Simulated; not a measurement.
# C4H7FO: two torsions

How does the energy of C₄H₇FO, SMILES CC(C)(F)C=O change over two coordinates at once? A grid of runs gives the map.

Method: RKS PBE-D4/def2-SVP; program: unnamed code.

**1. Starting geometry**

SMILES `CC(C)(F)C=O`, 13 atoms, charge 0, spin multiplicity 1.

Atoms are counted from 1 here; the program's logs count them from 0.

Bond lengths: C1–C2 1.529 Å, C1–H7 1.107 Å, C1–H8 1.108 Å, C1–H9 1.108 Å, C2–C3 1.521 Å, C2–F4 1.406 Å, C2–C5 1.536 Å, C3–H10 1.108 Å, C3–H11 1.108 Å, C3–H12 1.108 Å, C5–O6 1.212 Å, C5–H13 1.134 Å. Angles: C2–C1–H7 110.5°, C2–C1–H8 109.4°, C2–C1–H9 110.8°, H7–C1–H8 109.1°, H7–C1–H9 108.7°, H8–C1–H9 108.3°, C1–C2–C3 113.6°, C1–C2–F4 107.8°, C1–C2–C5 108.4°, C3–C2–F4 109.3°, C3–C2–C5 111.4°, F4–C2–C5 105.9°, C2–C3–H10 109.5°, C2–C3–H11 110.1°, C2–C3–H12 110.7°, H10–C3–H11 108.2°, H10–C3–H12 109.5°, H11–C3–H12 108.8° and more.

Geometry (Å):

```xyz
13
C4H7FO
C    -0.54316   -1.17974    0.54117
C    -0.22317    0.06499   -0.28718
C     1.23546    0.15887   -0.70891
F    -1.03719    0.04068   -1.43350
C    -0.65733    1.30385    0.51007
O     0.03068    1.86112    1.33748
H     0.06338   -1.19653    1.46746
H    -0.31847   -2.08627   -0.05501
H    -1.61623   -1.20227    0.81784
H     1.86638    0.34476    0.18240
H     1.37374    1.00257   -1.41322
H     1.56064   -0.77691   -1.20416
H    -1.71425    1.63028    0.26056
```

This geometry comes from a loose relaxation at PBE in a small basis, which is not shown.

**2. Relaxing the molecule**

input.yaml reads:

```yaml
crystal:
  periodic: [false, false, false]
  atoms:
    - { symbol: C, position_ang: [-0.543155, -1.17974, 0.541175] }
    - { symbol: C, position_ang: [-0.22317, 0.064992, -0.287177] }
    - { symbol: C, position_ang: [1.235463, 0.158866, -0.708912] }
    - { symbol: F, position_ang: [-1.037187, 0.040682, -1.433504] }
    - { symbol: C, position_ang: [-0.657333, 1.303855, 0.510072] }
    - { symbol: O, position_ang: [0.030677, 1.861115, 1.337476] }
    - { symbol: H, position_ang: [0.063381, -1.196535, 1.467461] }
    - { symbol: H, position_ang: [-0.318468, -2.086273, -0.055008] }
    - { symbol: H, position_ang: [-1.616228, -1.202268, 0.817839] }
    - { symbol: H, position_ang: [1.866383, 0.344764, 0.182397] }
    - { symbol: H, position_ang: [1.373745, 1.002574, -1.413216] }
    - { symbol: H, position_ang: [1.560643, -0.776908, -1.204159] }
    - { symbol: H, position_ang: [-1.714253, 1.630276, 0.260557] }
basis:
  gaussian: { orbitals: def2-SVP }
hamiltonian:
  xc: pbe
  dispersion: d4
output:
  forces: true
relax:
  f_tol: 0.003
  max_steps: 120
```

On the command line:

```bash
> dft run input.yaml --threads 1 --pin off --max-ram 2560MiB --backend cpu --events-out ev --progress --plain --runs-dir out
```

Standard output:

```text
Warning: RAYON_NUM_THREADS=1 ignored (pool sized by the plan → 1); use --threads N
The last accepted step is kept in <dir> (removed where the run ends without a failure and the disk answers)
Engine: dft, aarch64-unknown-linux-gnu
Functional definition: PBE
  parameter kappa = 0.804
  parameter beta = 0.06672455060314922
  exchange = pbe_x(kappa = kappa, mu = beta*pi^2/3)
  correlation = pbe_c(beta = beta)
1329 factors; their error is unknown
mean field evaluation 1: about -8998.3099 eV, gradient 6.7e1 eV
mean field evaluation 2: about -8982.4712 eV, gradient 1.1e2 eV
mean field evaluation 4: about -9008.6257 eV, gradient 7.2e0 eV
mean field evaluation 8: about -9008.7290 eV, gradient 2.6e-1 eV
mean field evaluation 16: about -9008.6595 eV, gradient 3.1e-4 eV
mean field -9008.65950961 eV, -331.0621306894 hartree, gradient 6.6e-5 eV, S^2 0.000000; 0 other end points of the search recorded, 0 dependent functions left out
the calculation of the forces begins
reference -9008.65953986 eV, -331.0621318010 hartree; 24, 24 occupied and 95, 95 virtual orbitals, 1329 factors
relax step   1: F+E_penalty+E_count = -9008.90473853 eV  Δ(F+E_penalty+E_count) = +0.000e0 eV  max|allowed force component| = 2.587e-2 eV/Å  Δτ_max = 0.0000 Å  (29 SCF iters, accepted)
these checks for a lower state are left out or cut short: starts, cluster_reference, orbital_swaps, neighbouring_geometries, increment
1329 factors; their error is unknown
mean field -9008.65959979 eV, -331.0621340035 hartree, gradient 1.4e-5 eV, S^2 0.000000; 0 other end points of the search recorded, 0 dependent functions left out
the calculation of the forces begins
reference -9008.65963004 eV, -331.0621351151 hartree; 24, 24 occupied and 95, 95 virtual orbitals, 1329 factors
relax step   2: F+E_penalty+E_count = -9008.90484540 eV  Δ(F+E_penalty+E_count) = -1.069e-4 eV  max|allowed force component| = 3.730e-2 eV/Å  Δτ_max = 0.0071 Å  (33 SCF iters, accepted)
these checks for a lower state are left out or cut short: starts, cluster_reference, orbital_swaps, neighbouring_geometries, increment
1329 factors; their error is unknown
mean field evaluation 32: about -9008.6597 eV, gradient 1.4e-5 eV
mean field -9008.65969005 eV, -331.0621373204 hartree, gradient 1.4e-5 eV, S^2 0.000000; 0 other end points of the search recorded, 0 dependent functions left out
the calculation of the forces begins
reference -9008.65972029 eV, -331.0621384320 hartree; 24, 24 occupied and 95, 95 virtual orbitals, 1329 factors
relax step   3: F+E_penalty+E_count = -9008.90495611 eV  Δ(F+E_penalty+E_count) = -1.107e-4 eV  max|allowed force component| = 2.936e-2 eV/Å  Δτ_max = 0.0061 Å  (33 SCF iters, accepted)
these checks for a lower state are left out or cut short: starts, cluster_reference, orbital_swaps, neighbouring_geometries, increment
1329 factors; their error is unknown
mean field -9008.65976034 eV, -331.0621399035 hartree, gradient 1.4e-5 eV, S^2 0.000000; 0 other end points of the search recorded, 0 dependent functions left out
the calculation of the forces begins
reference -9008.65979059 eV, -331.0621410151 hartree; 24, 24 occupied and 95, 95 virtual orbitals, 1329 factors
relax step   4: F+E_penalty+E_count = -9008.90505768 eV  Δ(F+E_penalty+E_count) = -1.016e-4 eV  max|allowed force component| = 1.884e-2 eV/Å  Δτ_max = 0.0115 Å  (32 SCF iters, accepted)
these checks for a lower state are left out or cut short: starts, cluster_reference, orbital_swaps, neighbouring_geometries, increment
1329 factors; their error is unknown
mean field -9008.65981249 eV, -331.0621418199 hartree, gradient 1.4e-5 eV, S^2 0.000000; 0 other end points of the search recorded, 0 dependent functions left out
the calculation of the forces begins
reference -9008.65984274 eV, -331.0621429318 hartree; 24, 24 occupied and 95, 95 virtual orbitals, 1329 factors
relax step   5: F+E_penalty+E_count = -9008.90513231 eV  Δ(F+E_penalty+E_count) = -7.463e-5 eV  max|allowed force component| = 1.635e-2 eV/Å  Δτ_max = 0.0111 Å  (32 SCF iters, accepted)
these checks for a lower state are left out or cut short: starts, cluster_reference, orbital_swaps, neighbouring_geometries, increment
1329 factors; their error is unknown
mean field -9008.65989408 eV, -331.0621448186 hartree, gradient 1.4e-5 eV, S^2 0.000000; 0 other end points of the search recorded, 0 dependent functions left out
the calculation of the forces begins
reference -9008.65992436 eV, -331.0621459312 hartree; 24, 24 occupied and 95, 95 virtual orbitals, 1329 factors
relax step   6: F+E_penalty+E_count = -9008.90524633 eV  Δ(F+E_penalty+E_count) = -1.140e-4 eV  max|allowed force component| = 5.249e-2 eV/Å  Δτ_max = 0.0219 Å  (32 SCF iters, accepted)
these checks for a lower state are left out or cut short: starts, cluster_reference, orbital_swaps, neighbouring_geometries, increment
1329 factors; their error is unknown
mean field -9008.52199629 eV, -331.0570771682 hartree, gradient 2.2e-5 eV, S^2 0.000000; 0 other end points of the search recorded, 0 dependent functions left out
the calculation of the forces begins
reference -9008.52202609 eV, -331.0570782633 hartree; 24, 24 occupied and 95, 95 virtual orbitals, 1329 factors
relax step   7: F+E_penalty+E_count = -9008.76827558 eV  Δ(F+E_penalty+E_count) = +1.370e-1 eV  max|allowed force component| = 1.892e0 eV/Å  Δτ_max = 0.1016 Å  (30 SCF iters, rejected (line search))
these checks for a lower state are left out or cut short: starts, cluster_reference, orbital_swaps, neighbouring_geometries, increment
1329 factors; their error is unknown
mean field evaluation 64: about -9008.6598 eV, gradient 3.1e-1 eV
mean field -9008.65998741 eV, -331.0621482482 hartree, gradient 1.4e-5 eV, S^2 0.000000; 0 other end points of the search recorded, 0 dependent functions left out
the calculation of the forces begins
reference -9008.66001769 eV, -331.0621493610 hartree; 24, 24 occupied and 95, 95 virtual orbitals, 1329 factors
relax step   8: F+E_penalty+E_count = -9008.90535982 eV  Δ(F+E_penalty+E_count) = -1.135e-4 eV  max|allowed force component| = 3.010e-2 eV/Å  Δτ_max = 0.0142 Å  (32 SCF iters, accepted)
these checks for a lower state are left out or cut short: starts, cluster_reference, orbital_swaps, neighbouring_geometries, increment
1329 factors; their error is unknown
mean field -9008.66001883 eV, -331.0621494028 hartree, gradient 1.4e-5 eV, S^2 0.000000; 0 other end points of the search recorded, 0 dependent functions left out
the calculation of the forces begins
reference -9008.66004912 eV, -331.0621505162 hartree; 24, 24 occupied and 95, 95 virtual orbitals, 1329 factors
relax step   9: F+E_penalty+E_count = -9008.90539689 eV  Δ(F+E_penalty+E_count) = -3.707e-5 eV  max|allowed force component| = 3.492e-2 eV/Å  Δτ_max = 0.0222 Å  (32 SCF iters, accepted)
these checks for a lower state are left out or cut short: starts, cluster_reference, orbital_swaps, neighbouring_geometries, increment
1329 factors; their error is unknown
mean field -9008.65999255 eV, -331.0621484373 hartree, gradient 1.4e-5 eV, S^2 0.000000; 0 other end points of the search recorded, 0 dependent functions left out
the calculation of the forces begins
reference -9008.66002288 eV, -331.0621495517 hartree; 24, 24 occupied and 95, 95 virtual orbitals, 1329 factors
relax step  10: F+E_penalty+E_count = -9008.90539341 eV  Δ(F+E_penalty+E_count) = +3.483e-6 eV  max|allowed force component| = 2.928e-2 eV/Å  Δτ_max = 0.0285 Å  (31 SCF iters, rejected (line search))
these checks for a lower state are left out or cut short: starts, cluster_reference, orbital_swaps, neighbouring_geometries, increment
1329 factors; their error is unknown
mean field -9008.66009164 eV, -331.0621520788 hartree, gradient 1.4e-5 eV, S^2 0.000000; 0 other end points of the search recorded, 0 dependent functions left out
the calculation of the forces begins
reference -9008.66012196 eV, -331.0621531929 hartree; 24, 24 occupied and 95, 95 virtual orbitals, 1329 factors
relax step  11: F+E_penalty+E_count = -9008.90547423 eV  Δ(F+E_penalty+E_count) = -7.734e-5 eV  max|allowed force component| = 1.046e-2 eV/Å  Δτ_max = 0.0126 Å  (32 SCF iters, accepted)
these checks for a lower state are left out or cut short: starts, cluster_reference, orbital_swaps, neighbouring_geometries, increment
1329 factors; their error is unknown
mean field -9008.66009913 eV, -331.0621523537 hartree, gradient 7.9e-6 eV, S^2 0.000000; 0 other end points of the search recorded, 0 dependent functions left out
the calculation of the forces begins
reference -9008.66012944 eV, -331.0621534679 hartree; 24, 24 occupied and 95, 95 virtual orbitals, 1329 factors
relax step  12: F+E_penalty+E_count = -9008.90548096 eV  Δ(F+E_penalty+E_count) = -6.730e-6 eV  max|allowed force component| = 8.854e-3 eV/Å  Δτ_max = 0.0032 Å  (24 SCF iters, accepted)
these checks for a lower state are left out or cut short: starts, cluster_reference, orbital_swaps, neighbouring_geometries, increment
1329 factors; their error is unknown
mean field evaluation 96: about -9008.7331 eV, gradient 3.8e-1 eV
mean field -9008.66010448 eV, -331.0621525504 hartree, gradient 1.4e-5 eV, S^2 0.000000; 0 other end points of the search recorded, 0 dependent functions left out
the calculation of the forces begins
reference -9008.66013480 eV, -331.0621536647 hartree; 24, 24 occupied and 95, 95 virtual orbitals, 1329 factors
relax step  13: F+E_penalty+E_count = -9008.90548607 eV  Δ(F+E_penalty+E_count) = -5.110e-6 eV  max|allowed force component| = 8.148e-3 eV/Å  Δτ_max = 0.0043 Å  (33 SCF iters, accepted)
these checks for a lower state are left out or cut short: starts, cluster_reference, orbital_swaps, neighbouring_geometries, increment
1329 factors; their error is unknown
mean field -9008.66009292 eV, -331.0621521256 hartree, gradient 1.6e-5 eV, S^2 0.000000; 0 other end points of the search recorded, 0 dependent functions left out
the calculation of the forces begins
reference -9008.66012324 eV, -331.0621532400 hartree; 24, 24 occupied and 95, 95 virtual orbitals, 1329 factors
relax step  14: F+E_penalty+E_count = -9008.90548537 eV  Δ(F+E_penalty+E_count) = +6.968e-7 eV  max|allowed force component| = 4.106e-3 eV/Å  Δτ_max = 0.0011 Å  (22 SCF iters, rejected (line search))
these checks for a lower state are left out or cut short: starts, cluster_reference, orbital_swaps, neighbouring_geometries, increment
1329 factors; their error is unknown
mean field -9008.66010186 eV, -331.0621524543 hartree, gradient 1.0e-5 eV, S^2 0.000000; 0 other end points of the search recorded, 0 dependent functions left out
the calculation of the forces begins
reference -9008.66013218 eV, -331.0621535686 hartree; 24, 24 occupied and 95, 95 virtual orbitals, 1329 factors
relax step  15: F+E_penalty+E_count = -9008.90548742 eV  Δ(F+E_penalty+E_count) = -1.351e-6 eV  max|allowed force component| = 2.938e-3 eV/Å  Δτ_max = 0.0005 Å  (22 SCF iters, accepted)
1329 factors; their error is unknown
mean field evaluation 128: about -9008.6601 eV, gradient 2.8e-2 eV
mean field -9008.66010186 eV, -331.0621524543 hartree, gradient 9.9e-6 eV, S^2 0.000000; 1 other end points of the search recorded, 0 dependent functions left out
the calculation of the forces begins
reference -9008.66013218 eV, -331.0621535686 hartree; 24, 24 occupied and 95, 95 virtual orbitals, 1329 factors
Total energy: -9008.90551774 eV, -331.0711713214 hartree
Atom 0 at    -0.535639    -1.182357     0.547974 Å, force     0.000147    -0.000699     0.000202 eV/Å
Atom 1 at    -0.230801     0.062176    -0.287201 Å, force    -0.001609     0.000639    -0.001621 eV/Å
Atom 2 at     1.226613     0.161557    -0.717473 Å, force     0.000340     0.000205     0.000031 eV/Å
Atom 3 at    -1.048712     0.030971    -1.428940 Å, force     0.001289    -0.000200     0.001480 eV/Å
Atom 4 at    -0.656225     1.303036     0.511132 Å, force    -0.002254    -0.000834    -0.002938 eV/Å
Atom 5 at     0.000420     1.795559     1.402456 Å, force     0.000845     0.000481     0.001402 eV/Å
Atom 6 at     0.064190    -1.176403     1.478723 Å, force    -0.000199    -0.000074     0.000044 eV/Å
Atom 7 at    -0.290632    -2.090781    -0.037465 Å, force     0.000204     0.000107     0.000207 eV/Å
Atom 8 at    -1.609960    -1.219638     0.817238 Å, force    -0.000095     0.000075     0.000040 eV/Å
Atom 9 at     1.860773     0.346897     0.170811 Å, force     0.000049     0.000060     0.000108 eV/Å
Atom 10 at     1.358991     1.004767    -1.423186 Å, force     0.000034     0.000042    -0.000176 eV/Å
Atom 11 at     1.550603    -0.773250    -1.214700 Å, force    -0.000028    -0.000105    -0.000040 eV/Å
Atom 12 at    -1.669124     1.702866     0.195630 Å, force     0.001278     0.000305     0.001261 eV/Å
Dipole moment:     0.044864    -0.289133    -0.058464 e Å
```

It took 77 s on 1 thread of Arm Neoverse V1, shared host; peak memory 0.15 GiB.

Along the way: (the energy doesn't fall at every step)

```tsv
step	energy from step 1 (eV)	largest force component (eV/Å)
1	0.0000	0.0259
2	-0.0001	0.0373
3	-0.0002	0.0294
4	-0.0003	0.0188
5	-0.0004	0.0164
6	-0.0005	0.0525
7	0.1365	1.8922
8	-0.0006	0.0301
9	-0.0007	0.0349
10	-0.0007	0.0293
11	-0.0007	0.0105
12	-0.0007	0.0089
13	-0.0007	0.0081
14	-0.0007	0.0041
15	-0.0007	0.0029
```

Close pairs (by a distance rule), those that changed most:

```tsv
bond	before (Å)	after (Å)	change (Å)
C2–C3	1.521	1.523	+0.002
C2–F4	1.406	1.405	-0.001
C3–H10	1.108	1.107	-0.001
C1–C2	1.529	1.529	+0.000
C3–H12	1.108	1.107	-0.000
C2–C5	1.536	1.536	-0.000
C5–H13	1.134	1.134	-0.000
C1–H9	1.108	1.108	-0.000
```

**3. Plan of the scan**

First coordinate, dihedral C1–C2–C5–O6: 12 values from −180 to 150 °, periodic. Second coordinate, dihedral H7–C1–C2–C3: 11 values from −29 to 151 °.

Nothing else is relaxed (all other coordinates rigid). Energies count from the relaxed molecule at the same level.

Of the runs on the grid, 3 are shown in the steps below; the others differ only in the two coordinates.

**4. Grid point dihedral C1–C2–C5–O6 = 90°, dihedral H7–C1–C2–C3 = 61°**

input.yaml reads:

```yaml
crystal:
  periodic: [false, false, false]
  atoms:
    - { symbol: C, position_ang: [-0.535639, -1.182357, 0.547974] }
    - { symbol: C, position_ang: [-0.230801, 0.062176, -0.287201] }
    - { symbol: C, position_ang: [1.225767, 0.15954, -0.720787] }
    - { symbol: F, position_ang: [-1.051397, 0.032889, -1.427062] }
    - { symbol: C, position_ang: [-0.65245, 1.303241, 0.512815] }
    - { symbol: O, position_ang: [0.076716, 1.901168, 1.273749] }
    - { symbol: H, position_ang: [0.06419, -1.176403, 1.478723] }
    - { symbol: H, position_ang: [-0.290632, -2.090781, -0.037465] }
    - { symbol: H, position_ang: [-1.60996, -1.219638, 0.817238] }
    - { symbol: H, position_ang: [1.862266, 0.343391, 0.166132] }
    - { symbol: H, position_ang: [1.357821, 1.002944, -1.426328] }
    - { symbol: H, position_ang: [1.547154, -0.775485, -1.219291] }
    - { symbol: H, position_ang: [-1.734136, 1.593452, 0.336452] }
basis:
  gaussian: { orbitals: def2-SVP }
hamiltonian:
  xc: pbe
  dispersion: d4
output:
  forces: true
```

On the command line:

```bash
> dft run input.yaml --threads 1 --pin off --max-ram 2560MiB --backend cpu --events-out ev --progress --plain --runs-dir out
```

Standard output, shortened:

```text
Warning: RAYON_NUM_THREADS=1 ignored (pool sized by the plan → 1); use --threads N
[...]
[... 1 set-up line as earlier in the session ...]
[...]
1329 factors; their error is unknown
[...]
mean field -9008.65682971 eV, -331.0620322049 hartree, gradient 3.0e-5 eV, S^2 0.000000; 0 other end points of the search recorded, 0 dependent functions left out
[...]
reference -9008.65685987 eV, -331.0620333134 hartree; 24, 24 occupied and 95, 95 virtual orbitals, 1329 factors
Total energy: -9008.90221430 eV, -331.0710499225 hartree
Atom 0 at    -0.535639    -1.182357     0.547974 Å, force    -0.012375     0.037763     0.010209 eV/Å
Atom 1 at    -0.230801     0.062176    -0.287201 Å, force     0.108369     0.011164    -0.032397 eV/Å
Atom 2 at     1.225767     0.159540    -0.720787 Å, force    -0.021090    -0.037749     0.003799 eV/Å
Atom 3 at    -1.051397     0.032889    -1.427062 Å, force    -0.044485     0.001922     0.009480 eV/Å
Atom 4 at    -0.652450     1.303241     0.512815 Å, force     0.006920    -0.031639    -0.020252 eV/Å
Atom 5 at     0.076716     1.901168     1.273749 Å, force    -0.047639     0.015606     0.026166 eV/Å
Atom 6 at     0.064190    -1.176403     1.478723 Å, force     0.007724    -0.026315     0.004199 eV/Å
Atom 7 at    -0.290632    -2.090781    -0.037465 Å, force    -0.000920     0.000598    -0.000049 eV/Å
Atom 8 at    -1.609960    -1.219638     0.817238 Å, force    -0.004850    -0.000136     0.001722 eV/Å
Atom 9 at     1.862266     0.343391     0.166132 Å, force     0.002279     0.010255    -0.017706 eV/Å
Atom 10 at     1.357821     1.002944    -1.426328 Å, force    -0.002231     0.001210     0.013774 eV/Å
Atom 11 at     1.547154    -0.775485    -1.219291 Å, force    -0.001157     0.002575     0.001817 eV/Å
Atom 12 at    -1.734136     1.593452     0.336452 Å, force     0.009456     0.014746    -0.000762 eV/Å
Dipole moment:     0.017782    -0.321791    -0.014066 e Å
```

Run time: 5.2 s. Hardware: 1 thread of Arm Neoverse V1, shared host; peak memory 0.14 GiB.

Energy on the map's scale: 0.32 kJ/mol.

**5. Point dihedral C1–C2–C5–O6 = −90°, dihedral H7–C1–C2–C3 = 61°**

Changes to input.yaml since step 4:

```diff
@@ -8,3 +8,3 @@
     - { symbol: C, position_ang: [-0.65245, 1.303241, 0.512815] }
-    - { symbol: O, position_ang: [0.076716, 1.901168, 1.273749] }
+    - { symbol: O, position_ang: [-1.754753, 1.803585, 0.459851] }
     - { symbol: H, position_ang: [0.06419, -1.176403, 1.478723] }
@@ -15,3 +15,3 @@
     - { symbol: H, position_ang: [1.547154, -0.775485, -1.219291] }
-    - { symbol: H, position_ang: [-1.734136, 1.593452, 0.336452] }
+    - { symbol: H, position_ang: [0.187778, 1.723724, 1.147308] }
 basis:
```

On the command line:

```bash
> dft run input.yaml --threads 1 --pin off --max-ram 2560MiB --backend cpu --events-out ev --progress --plain --runs-dir out
```

Standard output, shortened:

```text
Warning: RAYON_NUM_THREADS=1 ignored (pool sized by the plan → 1); use --threads N
[...]
[... 1 set-up line as earlier in the session ...]
[...]
1329 factors; their error is unknown
[...]
mean field -9008.51817617 eV, -331.0569367813 hartree, gradient 1.1e-5 eV, S^2 0.000000; 0 other end points of the search recorded, 0 dependent functions left out
[...]
reference -9008.51820559 eV, -331.0569378626 hartree; 24, 24 occupied and 95, 95 virtual orbitals, 1329 factors
Total energy: -9008.76264854 eV, -331.0659209751 hartree
Atom 0 at    -0.535639    -1.182357     0.547974 Å, force     0.035094     0.009511     0.018693 eV/Å
Atom 1 at    -0.230801     0.062176    -0.287201 Å, force    -0.507921    -0.026173    -0.307687 eV/Å
Atom 2 at     1.225767     0.159540    -0.720787 Å, force    -0.112451     0.047545     0.007753 eV/Å
Atom 3 at    -1.051397     0.032889    -1.427062 Å, force     0.188740    -0.134522     0.113771 eV/Å
Atom 4 at    -0.652450     1.303241     0.512815 Å, force    -0.050588     0.200418    -0.140947 eV/Å
Atom 5 at    -1.754753     1.803585     0.459851 Å, force     0.274703    -0.117068     0.071313 eV/Å
Atom 6 at     0.064190    -1.176403     1.478723 Å, force     0.015292    -0.093433     0.049292 eV/Å
Atom 7 at    -0.290632    -2.090781    -0.037465 Å, force     0.054346    -0.002655     0.020483 eV/Å
Atom 8 at    -1.609960    -1.219638     0.817238 Å, force     0.023268     0.081183    -0.037862 eV/Å
Atom 9 at     1.862266     0.343391     0.166132 Å, force     0.129862    -0.061475    -0.016372 eV/Å
Atom 10 at     1.357821     1.002944    -1.426328 Å, force     0.008802     0.010445    -0.013465 eV/Å
Atom 11 at     1.547154    -0.775485    -1.219291 Å, force     0.022729     0.017727     0.024214 eV/Å
Atom 12 at     0.187778     1.723724     1.147308 Å, force    -0.081876     0.068497     0.210814 eV/Å
Dipole moment:     0.592036    -0.299099     0.223689 e Å
```

Wall time 5.1 s (1 thread of Arm Neoverse V1, shared host); peak memory 0.14 GiB.

On the map this point reads 13.8 kJ/mol.

[end of part 1 of 2]
